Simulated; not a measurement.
Stretching the Si1–H2 bond in SiH (multiplicity 2 held). Energies count from the point at 1.530 Å.


```
level                                      energy at R = 6.118 Å (eV)  minus FCI/cc-pV(T+d)Z  cost
-----------------------------------------  --------------------------  ---------------------  ----
RO-HF/cc-pV(T+d)Z                                               6.929                  3.814     -
RO-PBE/cc-pV(T+d)Z                                              4.510                  1.394     -
RO-r2SCAN/cc-pV(T+d)Z                                           4.857                  1.741     -
RO-B3LYP/cc-pV(T+d)Z                                            4.987                  1.871     -
U-wB97X-V/cc-pV(T+d)Z                                           3.248                  0.132    ×3
RO-MP2/cc-pV(T+d)Z                                              4.069                  0.953     -
U-CCSD/cc-pV(T+d)Z                                              3.092                 -0.023     -
U-CCSD(T)/cc-pV(T+d)Z                                           3.108                 -0.008    ×1
CASSCF(5,5)/cc-pV(T+d)Z                                         2.799                 -0.316     -
SC-NEVPT2 on CASSCF(5,5)/cc-pV(T+d)Z                            3.042                 -0.073     -
FIC-NEVPT4(SD) on CASSCF(5,5)/cc-pV(T+d)Z                       3.118                  0.002     -
FIC-MRCISD on CASSCF(5,5)/cc-pV(T+d)Z                           3.116                  0.001     -
FIC-MRCISD+Q on CASSCF(5,5)/cc-pV(T+d)Z                         3.125                  0.010     -
FCI/cc-pV(T+d)Z                                                 3.116                  0.000   ×40
```

 Full CI is exact for the correlated electrons in its own basis alone.

The rows run from 2.799 (CASSCF(5,5)/cc-pV(T+d)Z) to 6.929 eV (RO-HF/cc-pV(T+d)Z).

R- and RO- levels are restricted; in cc, def2 and unpolarised 6-31G sets they are followed outwards from rest. Unrestricted levels (U-) break spin symmetry where that is lower. Active spaces are followed from rest. Full CI gives the lowest state of the spin. Levels need not reach the same state.

Correlated levels freeze the cores.

Doubts at one or more of the structures used: a restricted determinant that unrestricted orbitals would lower (RO-HF/cc-pV(T+d)Z, RO-PBE/cc-pV(T+d)Z, RO-r2SCAN/cc-pV(T+d)Z, RO-B3LYP/cc-pV(T+d)Z, RO-MP2/cc-pV(T+d)Z); a spin-contaminated determinant (U-wB97X-V/cc-pV(T+d)Z, U-CCSD/cc-pV(T+d)Z, U-CCSD(T)/cc-pV(T+d)Z).

Programs: an electronic-structure code (Gaussian basis) for Hartree–Fock, density functionals and correlated methods. Values without a source in brackets are computed.

Costs are rough ratios of core time to U-PBE/cc-pV(T+d)Z (about 5 s over the structures, on one shared machine); a dash marks a level with no comparable run of its own.

The program is an electronic-structure code.
